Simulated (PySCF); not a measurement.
Homolysis of single bonds, series allenyl-X. All species are isolated molecules in the gas phase. One relaxed conformer stands for each flexible species; it need not be the lowest. Strings in code marks are SMILES.

Level of theory: PBE-D3(BJ)/def2-TZVP // B3LYP-D3(BJ)/def2-TZVP (PySCF). 

| species | dipole moment (D) |
|---|---|
| whole molecule (`C=C=C`) | 0.00 |
| radical fragment (`[CH2]C=C=C`) | 0.17 |
| whole molecule (`C=C=COC`) | – |
| radical fragment (`C[O]`) | ___ |
| whole molecule (`NC=C=C`) | – |
| radical fragment (`[SiH3]`) | 0.03 |
| whole molecule (`C=C=CSC`) | – |
| radical fragment (`[S]C`) | 1.75 |
| radical fragment (`[CH]=C`) | 0.72 |
| whole molecule (`C=C=CCO`) | – |
| radical fragment (`[GeH3]`) | 0.05 |
| whole molecule (`C=C=C[SeH]`) | – |

Q: Fill in the missing entries.

A: 
- radical fragment (`C[O]`), dipole moment (D): 2.10
